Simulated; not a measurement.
## Nudged elastic band run: C$_{2}$H$_{5}$FN$_{2}$O

The input (input.yaml):

```yaml
crystal:
  periodic: [false, false, false]
  atoms:
    - { symbol: "N", position_ang: [0.464316, -1.201801, 0.985366] }
    - { symbol: C, position_ang: [0.639621, -0.947279, -0.241098] }
    - { symbol: F, position_ang: [1.499579, -1.611563, -1.033588] }
    - { symbol: "N", position_ang: [-0.024346, 0.017365, -0.928858] }
    - { symbol: C, position_ang: [-0.876759, 0.896742, -0.142948] }
    - { symbol: O, position_ang: [-0.20887, 1.58176, 0.868217] }
    - { symbol: H, position_ang: [0.992036, -2.020267, 1.274961] }
    - { symbol: H, position_ang: [0.499914, 0.429309, -1.688717] }
    - { symbol: H, position_ang: [-1.685184, 0.27097, 0.254669] }
    - { symbol: H, position_ang: [-1.298928, 1.637977, -0.824186] }
    - { symbol: H, position_ang: [0.064023, 0.889886, 1.496782] }
basis:
  gaussian: { orbitals: "6-31G*" }
hamiltonian:
  xc: pbe0
  dispersion: d4
neb:
  order_check: false
  images: 5
  f_tol: 0.05
  max_iterations: 60
  final_atoms:
    - { symbol: "N", position_ang: [0.61116386, -1.04520007, 0.93443411] }
    - { symbol: C, position_ang: [0.77544415, -0.9606632, -0.40474561] }
    - { symbol: F, position_ang: [1.73514098, -1.8109623, -0.82413756] }
    - { symbol: "N", position_ang: [0.10922295, -0.230923, -1.19624577] }
    - { symbol: C, position_ang: [-1.25638512, 1.51031893, 0.19989157] }
    - { symbol: O, position_ang: [-0.65855212, 1.52916941, 1.25416004] }
    - { symbol: H, position_ang: [1.38434666, -1.42671145, 1.4560662] }
    - { symbol: H, position_ang: [0.39014466, -0.38881383, -2.15896604] }
    - { symbol: H, position_ang: [-2.02632304, 0.75455453, -0.03356349] }
    - { symbol: H, position_ang: [-1.10256787, 2.28760262, -0.57138585] }
    - { symbol: H, position_ang: [0.10376689, -0.27527263, 1.36509239] }
  initial_path:
    images:
      - { positions_ang: [[0.464316, -1.201801, 0.985366], [0.639621, -0.947279, -0.241098], [1.499579, -1.611563, -1.033588], [-0.024346, 0.017365, -0.928858], [-0.876759, 0.896742, -0.142948], [-0.20887, 1.58176, 0.868217], [0.992036, -2.020267, 1.274961], [0.499914, 0.429309, -1.688717], [-1.685184, 0.27097, 0.254669], [-1.298928, 1.637977, -0.824186], [0.064023, 0.889886, 1.496782]] }
      - { positions_ang: [[0.43647523, -1.28066178, 1.013239], [0.6239337, -0.93760579, -0.19516543], [1.52562899, -1.55750624, -0.95409704], [0.00334282, 0.04933193, -0.86748676], [-0.89689339, 0.91749868, -0.12853038], [-0.21332672, 1.66389704, 0.84031477], [1.00342022, -2.06561403, 1.25534939], [0.5258652, 0.47440482, -1.61450233], [-1.68860051, 0.32452269, 0.3442617], [-1.35104113, 1.62196513, -0.81425998], [0.09659759, 0.73286654, 1.14147705]] }
      - { positions_ang: [[0.40863447, -1.35952255, 1.041112], [0.60824641, -0.92793258, -0.14923286], [1.55167898, -1.50344949, -0.87460609], [0.03103164, 0.08129887, -0.80611552], [-0.91702778, 0.93825536, -0.11411276], [-0.21778343, 1.74603408, 0.81241255], [1.01480443, -2.11096106, 1.23573779], [0.55181639, 0.51950064, -1.54028765], [-1.69201702, 0.37807537, 0.4338544], [-1.40315427, 1.60595326, -0.80433395], [0.12917218, 0.57584709, 0.7861721]] }
      - { positions_ang: [[0.3807937, -1.43838333, 1.068985], [0.59255911, -0.91825937, -0.10330028], [1.57772896, -1.44939273, -0.79511513], [0.05872046, 0.1132658, -0.74474429], [-0.93716216, 0.95901204, -0.09969514], [-0.22224015, 1.82817112, 0.78451032], [1.02618865, -2.15630809, 1.21612618], [0.57776759, 0.56459646, -1.46607298], [-1.69543352, 0.43162806, 0.5234471], [-1.4552674, 1.58994139, -0.79440793], [0.16174678, 0.41882763, 0.43086716]] }
      - { positions_ang: [[0.45758375, -1.30732224, 1.0241347], [0.65352079, -0.93239398, -0.20378206], [1.63019963, -1.56991592, -0.80478927], [0.07555462, -0.0014638, -0.89524478], [-1.04356982, 1.142781, 0.00016709], [-0.36767747, 1.72850388, 0.94106023], [1.14557465, -1.91310921, 1.29610618], [0.51522661, 0.24679303, -1.69703733], [-1.80573003, 0.53927022, 0.3377769], [-1.33770089, 1.82249514, -0.72006723], [0.14242015, 0.18746088, 0.74227557]] }
      - { positions_ang: [[0.53437381, -1.17626115, 0.97928441], [0.71448247, -0.94652859, -0.30426383], [1.68267031, -1.69043911, -0.81446342], [0.09238879, -0.1161934, -1.04574527], [-1.14997747, 1.32654996, 0.10002933], [-0.5131148, 1.62883664, 1.09761013], [1.26496066, -1.66991033, 1.37608619], [0.45268564, -0.0710104, -1.92800168], [-1.91602654, 0.64691237, 0.1521067], [-1.22013438, 2.05504888, -0.64572654], [0.12309352, -0.04390587, 1.05368398]] }
      - { positions_ang: [[0.61116386, -1.04520007, 0.93443411], [0.77544415, -0.9606632, -0.40474561], [1.73514098, -1.8109623, -0.82413756], [0.10922295, -0.230923, -1.19624577], [-1.25638512, 1.51031893, 0.19989157], [-0.65855212, 1.52916941, 1.25416004], [1.38434666, -1.42671145, 1.4560662], [0.39014466, -0.38881383, -2.15896604], [-2.02632304, 0.75455453, -0.03356349], [-1.10256787, 2.28760262, -0.57138585], [0.10376689, -0.27527263, 1.36509239]] }
```

Run as:

```bash
$ dft run input.yaml --threads 2 --pin off --max-ram 3072MiB --backend cpu --events-out ev --progress --plain --runs-dir out
```

Output, in part (warnings, iteration lines):

```
NEB end point (image 0): max|allowed force component| = 1.258e-2 eV/Å (the criterion of neb.relax_end_points is 1.000e-2)
NEB end point (image 6): max|allowed force component| = 1.983e-2 eV/Å (the criterion of neb.relax_end_points is 1.000e-2)
NEB iter   1: max|band force component| = 5.988e0 eV/Å  barrier→ = 5.9990 eV  barrier← = 5.3366 eV  Δτ_max = 0.2000 Å  (196 SCF iters)
NEB iter   2: max|band force component| = 4.526e0 eV/Å  barrier→ = 4.4245 eV  barrier← = 3.7621 eV  Δτ_max = 0.2000 Å  (164 SCF iters)
NEB iter   3: max|band force component| = 6.296e0 eV/Å  barrier→ = 2.6169 eV  barrier← = 1.9546 eV  Δτ_max = 0.1018 Å  (168 SCF iters)
NEB iter   4: max|band force component| = 3.933e0 eV/Å  barrier→ = 1.8988 eV  barrier← = 1.2364 eV  Δτ_max = 0.1001 Å  (150 SCF iters)
NEB iter   5: max|band force component| = 3.620e0 eV/Å  barrier→ = 1.3000 eV  barrier← = 0.6376 eV  Δτ_max = 0.1966 Å  (148 SCF iters)
NEB iter   6: max|band force component| = 2.708e0 eV/Å  barrier→ = 0.8084 eV  barrier← = 0.1460 eV  Δτ_max = 0.1974 Å  (145 SCF iters)
NEB iter   7: max|band force component| = 1.804e0 eV/Å  barrier→ = 1.0709 eV  barrier← = 0.4085 eV  Δτ_max = 0.2000 Å  (150 SCF iters)
NEB iter   8: max|band force component| = 2.025e0 eV/Å  barrier→ = 1.3020 eV  barrier← = 0.6396 eV  Δτ_max = 0.1008 Å  (152 SCF iters)
NEB iter   9: max|band force component| = 6.829e-1 eV/Å  barrier→ = 1.1787 eV  barrier← = 0.5163 eV  Δτ_max = 0.2000 Å  (152 SCF iters)
NEB iter  10: max|band force component| = 2.682e0 eV/Å  barrier→ = 1.3929 eV  barrier← = 0.7305 eV  Δτ_max = 0.0990 Å  (151 SCF iters)
NEB iter  11: max|band force component| = 9.169e-1 eV/Å  barrier→ = 1.0611 eV  barrier← = 0.3987 eV  Δτ_max = 0.1959 Å  (150 SCF iters)
NEB iter  12: max|band force component| = 4.307e0 eV/Å  barrier→ = 2.3458 eV  barrier← = 1.6834 eV  Δτ_max = 0.1033 Å  (159 SCF iters)
NEB iter  13: max|band force component| = 1.588e0 eV/Å  barrier→ = 1.0464 eV  barrier← = 0.3841 eV  Δτ_max = 0.2000 Å  (148 SCF iters)
NEB iter  14: max|band force component| = 1.694e0 eV/Å  barrier→ = 1.2172 eV  barrier← = 0.5548 eV  Δτ_max = 0.1011 Å  (159 SCF iters)
NEB iter  15: max|band force component| = 6.695e-1 eV/Å  barrier→ = 0.9899 eV  barrier← = 0.3275 eV  Δτ_max = 0.1245 Å  (151 SCF iters)
NEB iter  16: max|band force component| = 9.353e-1 eV/Å  barrier→ = 0.9511 eV  barrier← = 0.2887 eV  Δτ_max = 0.0631 Å  (145 SCF iters)
NEB iter  17: max|band force component| = 6.929e-1 eV/Å  barrier→ = 0.9192 eV  barrier← = 0.2568 eV  Δτ_max = 0.0625 Å  (136 SCF iters)
NEB iter  18: max|band force component| = 7.299e-1 eV/Å  barrier→ = 0.9018 eV  barrier← = 0.2394 eV  Δτ_max = 0.0330 Å  (143 SCF iters)
NEB iter  19: max|band force component| = 4.058e-1 eV/Å  barrier→ = 0.8930 eV  barrier← = 0.2306 eV  CI = image 4  Δτ_max = 0.0643 Å  (144 SCF iters)
NEB iter  20: max|band force component| = 6.489e-1 eV/Å  barrier→ = 0.9439 eV  barrier← = 0.2815 eV  CI = image 4  Δτ_max = 0.0638 Å  (151 SCF iters)
NEB iter  21: max|band force component| = 4.399e-1 eV/Å  barrier→ = 0.9709 eV  barrier← = 0.3085 eV  CI = image 4  Δτ_max = 0.0463 Å  (143 SCF iters)
NEB iter  22: max|band force component| = 1.866e-1 eV/Å  barrier→ = 0.9680 eV  barrier← = 0.3057 eV  CI = image 4  Δτ_max = 0.1229 Å  (145 SCF iters)
NEB iter  23: max|band force component| = 1.893e0 eV/Å  barrier→ = 1.1214 eV  barrier← = 0.4590 eV  CI = image 5  Δτ_max = 0.0645 Å  (141 SCF iters)
NEB iter  24: max|band force component| = 1.491e0 eV/Å  barrier→ = 0.9523 eV  barrier← = 0.2899 eV  CI = image 4  Δτ_max = 0.1268 Å  (152 SCF iters)
NEB iter  25: max|band force component| = 8.885e-1 eV/Å  barrier→ = 0.9973 eV  barrier← = 0.3349 eV  CI = image 4  Δτ_max = 0.2000 Å  (152 SCF iters)
NEB iter  26: max|band force component| = 3.539e0 eV/Å  barrier→ = 1.7705 eV  barrier← = 1.1081 eV  CI = image 5  Δτ_max = 0.1009 Å  (146 SCF iters)
NEB iter  27: max|band force component| = 2.523e0 eV/Å  barrier→ = 1.1857 eV  barrier← = 0.5233 eV  CI = image 5  Δτ_max = 0.1947 Å  (150 SCF iters)
NEB iter  28: max|band force component| = 1.484e0 eV/Å  barrier→ = 1.0937 eV  barrier← = 0.4313 eV  CI = image 4  Δτ_max = 0.1908 Å  (159 SCF iters)
NEB iter  29: max|band force component| = 3.200e0 eV/Å  barrier→ = 1.8670 eV  barrier← = 1.2046 eV  CI = image 5  Δτ_max = 0.1002 Å  (163 SCF iters)
NEB iter  30: max|band force component| = 2.851e0 eV/Å  barrier→ = 1.4836 eV  barrier← = 0.8212 eV  CI = image 5  Δτ_max = 0.2000 Å  (158 SCF iters)
NEB iter  31: max|band force component| = 2.099e0 eV/Å  barrier→ = 1.1177 eV  barrier← = 0.4553 eV  CI = image 3  Δτ_max = 0.1991 Å  (158 SCF iters)
NEB iter  32: max|band force component| = 3.915e0 eV/Å  barrier→ = 1.4906 eV  barrier← = 0.8282 eV  CI = image 5  Δτ_max = 0.1001 Å  (166 SCF iters)
NEB iter  33: max|band force component| = 3.055e0 eV/Å  barrier→ = 1.2110 eV  barrier← = 0.5486 eV  CI = image 5  Δτ_max = 0.1983 Å  (152 SCF iters)
NEB iter  34: max|band force component| = 7.633e0 eV/Å  barrier→ = 1.6869 eV  barrier← = 1.0245 eV  CI = image 4  Δτ_max = 0.1000 Å  (166 SCF iters)
NEB iter  35: max|band force component| = 6.565e0 eV/Å  barrier→ = 1.4527 eV  barrier← = 0.7903 eV  CI = image 4  Δτ_max = 0.1970 Å  (150 SCF iters)
NEB iter  36: max|band force component| = 3.653e0 eV/Å  barrier→ = 1.2535 eV  barrier← = 0.5911 eV  CI = image 5  Δτ_max = 0.1984 Å  (160 SCF iters)
NEB iter  37: max|band force component| = 1.669e0 eV/Å  barrier→ = 0.8876 eV  barrier← = 0.2252 eV  CI = image 3  Δτ_max = 0.1996 Å  (153 SCF iters)
NEB iter  38: max|band force component| = 1.475e0 eV/Å  barrier→ = 0.8862 eV  barrier← = 0.2238 eV  CI = image 5  Δτ_max = 0.2000 Å  (155 SCF iters)
NEB iter  39: max|band force component| = 1.607e0 eV/Å  barrier→ = 1.0043 eV  barrier← = 0.3419 eV  CI = image 3  Δτ_max = 0.1008 Å  (156 SCF iters)
NEB iter  40: max|band force component| = 8.976e-1 eV/Å  barrier→ = 1.0250 eV  barrier← = 0.3626 eV  CI = image 3  Δτ_max = 0.1002 Å  (146 SCF iters)
NEB iter  41: max|band force component| = 7.697e-1 eV/Å  barrier→ = 1.0364 eV  barrier← = 0.3740 eV  CI = image 3  Δτ_max = 0.0995 Å  (152 SCF iters)
NEB iter  42: max|band force component| = 2.045e0 eV/Å  barrier→ = 1.0266 eV  barrier← = 0.3643 eV  CI = image 3  Δτ_max = 0.0504 Å  (145 SCF iters)
NEB iter  43: max|band force component| = 8.122e-1 eV/Å  barrier→ = 1.0176 eV  barrier← = 0.3552 eV  CI = image 3  Δτ_max = 0.1002 Å  (146 SCF iters)
NEB iter  44: max|band force component| = 7.215e-1 eV/Å  barrier→ = 1.0127 eV  barrier← = 0.3503 eV  CI = image 3  Δτ_max = 0.0994 Å  (143 SCF iters)
NEB iter  45: max|band force component| = 1.108e0 eV/Å  barrier→ = 1.0087 eV  barrier← = 0.3463 eV  CI = image 3  Δτ_max = 0.0500 Å  (146 SCF iters)
NEB iter  46: max|band force component| = 1.269e0 eV/Å  barrier→ = 1.0027 eV  barrier← = 0.3403 eV  CI = image 3  Δτ_max = 0.0250 Å  (151 SCF iters)
NEB iter  47: max|band force component| = 6.794e-1 eV/Å  barrier→ = 0.9995 eV  barrier← = 0.3371 eV  CI = image 3  Δτ_max = 0.0500 Å  (146 SCF iters)
NEB iter  48: max|band force component| = 1.102e0 eV/Å  barrier→ = 0.9931 eV  barrier← = 0.3307 eV  CI = image 3  Δτ_max = 0.0250 Å  (152 SCF iters)
NEB iter  49: max|band force component| = 3.032e-1 eV/Å  barrier→ = 0.9898 eV  barrier← = 0.3274 eV  CI = image 3  Δτ_max = 0.0499 Å  (147 SCF iters)
NEB iter  50: max|band force component| = 1.025e0 eV/Å  barrier→ = 0.9833 eV  barrier← = 0.3209 eV  CI = image 3  Δτ_max = 0.0251 Å  (151 SCF iters)
NEB iter  51: max|band force component| = 2.896e-1 eV/Å  barrier→ = 0.9801 eV  barrier← = 0.3177 eV  CI = image 3  Δτ_max = 0.0500 Å  (148 SCF iters)
NEB iter  52: max|band force component| = 1.037e0 eV/Å  barrier→ = 0.9740 eV  barrier← = 0.3116 eV  CI = image 3  Δτ_max = 0.0250 Å  (151 SCF iters)
NEB iter  53: max|band force component| = 3.903e-1 eV/Å  barrier→ = 0.9712 eV  barrier← = 0.3088 eV  CI = image 3  Δτ_max = 0.0504 Å  (151 SCF iters)
NEB iter  54: max|band force component| = 4.192e-1 eV/Å  barrier→ = 0.9663 eV  barrier← = 0.3039 eV  CI = image 3  Δτ_max = 0.0250 Å  (148 SCF iters)
NEB iter  55: max|band force component| = 2.078e-1 eV/Å  barrier→ = 0.9644 eV  barrier← = 0.3020 eV  CI = image 3  Δτ_max = 0.0501 Å  (152 SCF iters)
NEB iter  56: max|band force component| = 9.457e-1 eV/Å  barrier→ = 0.9617 eV  barrier← = 0.2994 eV  CI = image 3  Δτ_max = 0.0250 Å  (151 SCF iters)
NEB iter  57: max|band force component| = 4.206e-1 eV/Å  barrier→ = 0.9611 eV  barrier← = 0.2987 eV  CI = image 3  Δτ_max = 0.0490 Å  (151 SCF iters)
NEB iter  58: max|band force component| = 2.167e0 eV/Å  barrier→ = 0.9609 eV  barrier← = 0.2985 eV  CI = image 3  Δτ_max = 0.0245 Å  (133 SCF iters)
NEB iter  59: max|band force component| = 1.295e0 eV/Å  barrier→ = 0.9608 eV  barrier← = 0.2984 eV  CI = image 3  Δτ_max = 0.0500 Å  (132 SCF iters)
NEB iter  60: max|band force component| = 4.341e-1 eV/Å  barrier→ = 0.9608 eV  barrier← = 0.2984 eV  CI = image 3  Δτ_max = 0.0907 Å  (125 SCF iters)
Error: NEB band did not converge after 60 iterations: max|band force component| = 4.34e-1 eV/Å (threshold 5.0e-2); raise `neb.max_iterations` in a new run, which can start from the last band evaluated (`neb.initial_path`, with `crystal.atoms` and `neb.final_atoms` set to its first and last images), …
```

The run ended unconverged. The band didn't meet its force threshold, so its energies are provisional: the largest band force was still 0.43 eV/Å, and over the last iterations the top stayed at 0.96 eV. The orbitals stay closed-shell, which can raise the energy where a bond breaks towards radicals; this wasn't checked here.

Final band (atoms are numbered from 1 in the order of the input):

```
image  path coordinate (Å)  energy (eV)  N4–C5 (Å)  O6–H11 (Å)  N1–H11 (Å)
    0                 0.00         0.00       1.46        0.97        2.19
    1                 0.64         0.06       1.47        0.98        1.96
    2                 1.29         0.22       1.48        1.00        1.69
    3                 1.93         0.96       1.71        1.50        1.10
    4                 2.51         0.74       2.21        1.82        1.03
    5                 3.09         0.69       2.50        1.99        1.01
    6                 3.61         0.66       2.62        1.96        1.02
```

Run time: 12 min on 2 threads of Arm Neoverse V1, with other jobs on the host, peak memory 0.22 GiB.
